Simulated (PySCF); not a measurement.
# UHF/def2-SVP (density fitting with def2-svp-ri, max memory mb 1860) run of C3H2FO (SMILES O=[C]/C=C/F)

What is the vertical doublet–quartet gap of C3H2FO at UHF/def2-SVP (density fitting with def2-svp-ri, max memory mb 1860)? Input form: a Python script.

The calculation is run with PySCF 2.14.0.

## Step 1: The structure to begin with

The species is C3H2FO (7 atoms), typed as a doublet with charge 0. As SMILES, `O=[C]/C=C/F`. The shape is that of a GFN2-xTB optimisation.

Bond lengths: O1–C2 1.166 Å, C2–C3 1.325 Å, C3–C4 1.389 Å, C4–F5 1.346 Å, C3–H6 1.083 Å, C4–H7 1.073 Å. Angles: O1–C2–C3 177.8°, C2–C3–C4 127.7°, C3–C4–F5 118.6°, C2–C3–H6 115.3°, C4–C3–H6 117.0°, C3–C4–H7 127.0°, F5–C4–H7 114.4°.

## Step 2: A single-point energy at UHF/def2-SVP (density fitting with def2-svp-ri, max memory mb 1860)

Input file run.py:

```python
from pyscf import gto

mol = gto.M(
    atom='''
O       -1.010980      -2.147980       0.987550
C       -0.707920      -1.098670       0.578960
C       -0.406520       0.112670       0.135760
C        0.778270       0.530630      -0.455700
F        0.885440       1.813770      -0.846400
H       -1.185490       0.856020       0.253470
H        1.647190      -0.066440      -0.653640
''',
    verbose=3,
    max_memory=1860,
    basis='def2-svp',
    spin=1,
)

mf = mol.UHF()
mf = mf.density_fit(auxbasis='def2-svp-ri')
mf.conv_tol = 1e-10
mf.kernel()
if not mf.converged:
    mf = mf.newton().run(mf.mo_coeff, mf.mo_occ)

e_final = mf.e_tot
print('E = %.10f Eh' % e_final)
```

Run with:

```sh
$ OMP_NUM_THREADS=1 python run.py
```

The log of the run:

```text
converged SCF energy = -288.762550649013  <S^2> = 0.86219949  2S+1 = 2.1092174
E = -288.7625506490 Eh
```

It took 1.9 s on 1 thread of Arm Neoverse V1, shared host; peak memory 0.14 GiB.

## Step 3: The quartet

Input file input.xyz:

```xyz
7
C3H2FO
O     -1.010980    -2.147980     0.987550
C     -0.707920    -1.098670     0.578960
C     -0.406520     0.112670     0.135760
C      0.778270     0.530630    -0.455700
F      0.885440     1.813770    -0.846400
H     -1.185490     0.856020     0.253470
H      1.647190    -0.066440    -0.653640
```

Input file input.py:

```python
from pyscf import gto, scf

mol = gto.M(
    atom='input.xyz',
    spin=3,
    max_memory=1860,
    basis='def2-svp',
    verbose=3,
)

mf = scf.UHF(mol)
mf = mf.density_fit(auxbasis='def2-svp-ri')
mf.conv_tol = 1e-10
mf.kernel()
if not mf.converged:
    mf = mf.newton().run(mf.mo_coeff, mf.mo_occ)

etot = mf.e_tot
print('Final energy', etot)
```

Run with:

```sh
$ OMP_NUM_THREADS=1 python input.py
```

The log of the run:

```text
WARN: HOMO 0.0155018084819414 >= LUMO -0.286236699377715

converged SCF energy = -288.62445948493  <S^2> = 3.8175923  2S+1 = 4.0336546
Final energy -288.6244594849304
```

It took 1.7 s on 1 thread of Arm Neoverse V1, shared host; peak memory 0.13 GiB.

## Step 4: Results

Level: UHF/def2-SVP (density fitting with def2-svp-ri, max memory mb 1860).

| quantity | value |
| --- | --- |
| doublet: total energy | -288.76255 Eh |
| doublet: dipole moment | 0.20 D |
| doublet: HOMO energy (highest over α and β) | -8.24 eV |
| doublet: LUMO energy (lowest over α and β) | 2.89 eV |
| doublet: ⟨S²⟩ | 0.862 |
| quartet: total energy | -288.62446 Eh |
| quartet: dipole moment | 1.53 D |
| quartet: HOMO energy (highest over α and β) | -7.46 eV |
| quartet: LUMO energy (lowest over α and β) | -0.86 eV |
| quartet: ⟨S²⟩ | 3.818 |
| vertical energy of the quartet above the doublet | 3.758 eV |

In words: At this shape the quartet lies 3.76 eV (87 kcal/mol) above the doublet. ⟨S²⟩ (doublet) is 0.86 where a pure doublet has 0.75: the reference is spin-contaminated. Mulliken charges (quartet) run from -0.32 on F5 to +0.32 on C4.
